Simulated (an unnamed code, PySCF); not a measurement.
Species: C$_{2}$H$_{4}$O$_{2}$ (charge 0, singlet). 
Coordinates optimised at B3LYP-D3(BJ)/def2-TZVP (unnamed code):
```
C
O 1 1.2025
O 1 1.3558 2 122.39
H 3 0.9701 1 106.86 2 -0.03
C 1 1.5012 2 126.08 3 -179.94
H 5 1.0858 1 109.58 2 -0.86
H 5 1.0907 6 110.18 1 120.98
H 5 1.0909 6 110.09 7 118.23
```

Wanted: vertical ionisation energy (to the doublet state of charge +1; each state is the SCF solution reached for its spin), in eV. Correlated levels leave the core frozen unless marked. Open shells are spin-unrestricted. Spin-orbit coupling is left out. Non-relativistic. 

| level | program | vertical ionisation energy (eV) |
|---|---|---|
| HF/aug-cc-pVDZ | unnamed code | 9.43 |
| RI-HF/aug-cc-pVTZ | unnamed code | 9.40 |
| SVWN5/def2-TZVPD | unnamed code | 10.85 |
| PBE/def2-TZVPD | unnamed code | 10.55 |
| r2SCAN/def2-TZVPD | unnamed code | 10.53 |
| B3LYP/def2-TZVPD | unnamed code | 10.75 |
| PBE0/def2-TZVPD | unnamed code | 10.66 |
| BHLYP/def2-TZVPD | unnamed code | 10.61 |
| CAM-B3LYP/def2-TZVPD | unnamed code | 10.85 |
| wB97M-V/def2-TZVPD | unnamed code | 10.79 |
| wB97X-V/def2-TZVPD | unnamed code | 10.79 |
| B2PLYP/def2-TZVPD | unnamed code | 10.83 |
| MP2/aug-cc-pVDZ | unnamed code | 11.15 |
| RI-MP2/aug-cc-pVTZ | unnamed code | 11.31 |
| SCS-MP2/aug-cc-pVDZ | unnamed code | 11.04 |
| CCSD/aug-cc-pVDZ | unnamed code | 10.69 |
| CCSD(T)/aug-cc-pVDZ | unnamed code | 10.74 |

For comparison, minus the highest occupied orbital energy (PySCF): 6.71 eV at SVWN5/def2-TZVPD, 7.26 eV at TPSSh/def2-TZVPD, 9.92 eV at M06-2X/def2-TZVPD.
